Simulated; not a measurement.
The molecule AlCl, closed-shell singlet (the spin of the measured ground state).

D_e counts from the fitted minimum to each atom's lowest state at the same level, without counterpoise. The singlet is restricted.

Correlated levels freeze the cores. CBS: X⁻³ extrapolation of the correlation energy, Hartree–Fock from the larger set.

Run with an electronic-structure code.

The comparison value is 513.8 kJ/mol (CCSD(T)/CBS(aug-cc-pV(T+d)Z, aug-cc-pV(Q+d)Z)). It is a level with limits of its own, not the exact answer.

Question: Order these levels by how close they come to the comparison value for the bond energy D_e, closest first: B3LYP/def2-TZVPP, B2PLYP/def2-TZVPP, r2SCAN/def2-TZVPP, PBE/def2-TZVPP, PBE0/def2-TZVPP. Give each level's value less the comparison value.

Answer: PBE/def2-TZVPP (-6.7 kJ/mol), r2SCAN/def2-TZVPP (-9.5 kJ/mol), PBE0/def2-TZVPP (-15.6 kJ/mol), B2PLYP/def2-TZVPP (-16.4 kJ/mol), B3LYP/def2-TZVPP (-22.3 kJ/mol)
